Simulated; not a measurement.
Input (B3LYP-D3(BJ)/def2-TZVP):

Input:
```yaml
crystal:
  periodic: [false, false, false]
  atoms:
    - {symbol: C, position_ang: [1.36611525, 0.20157361, 0.01212240]}
    - {symbol: C, position_ang: [0.09175554, 0.54200844, 0.00132308]}
    - {symbol: H, position_ang: [1.67604570, -0.83085146, 0.01371347]}
    - {symbol: H, position_ang: [2.15465025, 0.93492860, 0.01960276]}
    - {symbol: H, position_ang: [-0.19290695, 1.58662609, 0.00071156]}
    - {symbol: C, position_ang: [-1.04436063, -0.42527601, -0.01149647]}
    - {symbol: H, position_ang: [-0.68374838, -1.45092032, -0.01134664]}
    - {symbol: H, position_ang: [-1.67685257, -0.27301441, 0.86277774]}
    - {symbol: H, position_ang: [-1.66193864, -0.26793192, -0.89553185]}
basis:
  gaussian:
    orbitals: def2-TZVP
hamiltonian:
  xc: b3lyp
  dispersion: d3bj
relax: {f_tol: 0.002, max_steps: 150}
```

End of the output:

```
mean field evaluation 64: about -3209.7929 eV, gradient 5.5e-3 eV
mean field -3209.79287401 eV, -117.9577124443 hartree, gradient 7.9e-6 eV, S^2 0.000000; 1 other end points of the search recorded, 0 dependent functions left out
the calculation of the forces begins
reference -3209.79311725 eV, -117.9577213832 hartree; 12, 12 occupied and 117, 117 virtual orbitals, 804 factors
Total energy: -3210.01234478 eV, -117.9657778461 hartree
Atom 0 at     1.377242     0.204266     0.011933 Å, force    -0.000185    -0.001342     0.000483 eV/Å
Atom 1 at     0.093695     0.539805     0.001067 Å, force    -0.001242     0.000377    -0.000092 eV/Å
Atom 2 at     1.691356    -0.833778     0.012582 Å, force     0.000178     0.000485    -0.000313 eV/Å
Atom 3 at     2.160010     0.951785     0.020722 Å, force    -0.000592     0.000126    -0.000101 eV/Å
Atom 4 at    -0.172186     1.593891     0.001034 Å, force     0.000713     0.000072    -0.000142 eV/Å
Atom 5 at    -1.049353    -0.424838    -0.011387 Å, force     0.000693     0.000047     0.000205 eV/Å
Atom 6 at    -0.699721    -1.458139    -0.010698 Å, force     0.000117     0.000345    -0.000002 eV/Å
Atom 7 at    -1.693919    -0.279978     0.860486 Å, force     0.000053    -0.000099    -0.000204 eV/Å
Atom 8 at    -1.678365    -0.275871    -0.893863 Å, force     0.000264    -0.000011     0.000165 eV/Å
Dipole moment:    -0.084591    -0.006847    -0.000742 e Å
```
